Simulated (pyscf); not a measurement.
**Four-centre exchange: `[OH][In]([Cl])[Cl]` + `[SH2]` → `[SH][O][In]([Cl])[Cl]` + `[H][H]`**

Gas phase, singlet surface, charge 0. Bonds broken: O1–H5, S6–H7. Bonds formed: O1–S6, H5–H7. Structures and frequencies: ωB97X-D3(BJ)/def2-SVP in PySCF.

Transition state (Å):

```xyz
8

O      0.1899     0.2612     0.2646
In    -2.0267    -0.3223    -0.1348
Cl    -2.3494    -2.5082    -0.8907
Cl    -3.6064     0.5594     1.3313
H      1.2393     0.5614     0.2387
S     -0.1426     1.0670    -1.1859
H      1.6636     1.2159    -0.7480
H      0.1928     0.1632    -2.1371
```

One imaginary mode, 1246i cm⁻¹; descent along it reached the two sides named, in the forms told below.

| bond | change | reactant side (Å) | saddle | product side |
|---|---|---|---|---|
| O1–H5 | breaks | 0.966 | 1.092 | 2.395 |
| S6–H7 | breaks | 1.349 | 1.864 | 3.6 |
| O1–S6 | forms | 3.6 | 1.692 | 1.691 |
| H5–H7 | forms | 3.6 | 1.258 | 0.763 |

Electronic energies relative to the separated reactants (kJ/mol):

```csv
level,barrier,reaction energy,reverse barrier
ωB97X-D3(BJ)/def2-TZVP,329.2,+145.6,183.5
PBE/def2-TZVP,268.7,+145.3,123.5
r²SCAN/def2-TZVP,292.0,+148.9,143.1
B3LYP-D3(BJ)/def2-TZVP,307.2,+145.4,161.8
PBE0-D3(BJ)/def2-TZVP,299.1,+154.2,144.9
M06-2X/def2-TZVP,338.2,+147.8,190.4
ωB97M-D3(BJ)/def2-TZVP,338.1,+156.8,181.3
HF/def2-TZVP,465.4,+176.8,288.7
```

With ωB97M-D3(BJ)/def2-TZVP energies and thermal terms (ideal gas, 1 atm, RRHO with modes under 100 cm⁻¹ raised to 100, one conformer, R ln 2 for chiral ones without a mode under 150 cm⁻¹), in kJ/mol:

| T (K) | ΔH‡ | ΔG‡ | ΔH | ΔG |
|---|---|---|---|---|
| 298 | 328.8 | 378.2 | +145.1 | +155.9 |
| 600 | 329.0 | 428.4 | +149.2 | +165.3 |
| 900 | 331.9 | 477.5 | +152.9 | +172.5 |
| 1200 | 335.6 | 525.5 | +155.9 | +178.6 |

On the reactant side the descent ends in an adduct with a In–S contact (not fully relaxed), 77.5 kJ/mol under the separated species and 406.7 kJ/mol under the saddle at ωB97X-D3(BJ)/def2-TZVP. On the product side the descent ends in an adduct with a In–S contact (not fully relaxed), 13.2 kJ/mol under the separated species and 196.8 kJ/mol under the saddle at ωB97X-D3(BJ)/def2-TZVP. This is the saddle that the search found; another between the same sides may lie lower. Elements past Kr carry the def2 core potentials, without spin-orbit coupling.
